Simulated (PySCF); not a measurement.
Gas-phase reaction: SiH4 + 3 C5H6 (cyclopentadiene) + 3 CH3Cl → SiHCl3 + 6 C3H5 (allyl)

Method: PySCF energies plus ideal-gas RRHO corrections (1 bar). 'Table' is the NASA 1993 thermochemical table (part measured, part estimated). † marks an energy on the PBE0/def2-TZVP geometry and frequencies; other levels use their own. Open shells (unrestricted): C3H5 (allyl) (multiplicity 2); the rest are closed-shell singlets. The table's entry may be an old estimate for C5H6 (cyclopentadiene), SiHCl3, C3H5 (allyl) (not checked at source).

PBE0/def2-TZVP gives ΔH°(298 K) = 291.1 kJ.

**Question.** What does r2SCAN/def2-TZVP† give, and where does the table lie?

**Answer.** r2SCAN/def2-TZVP†: 185.6 kJ. Table: 326.5 kJ.
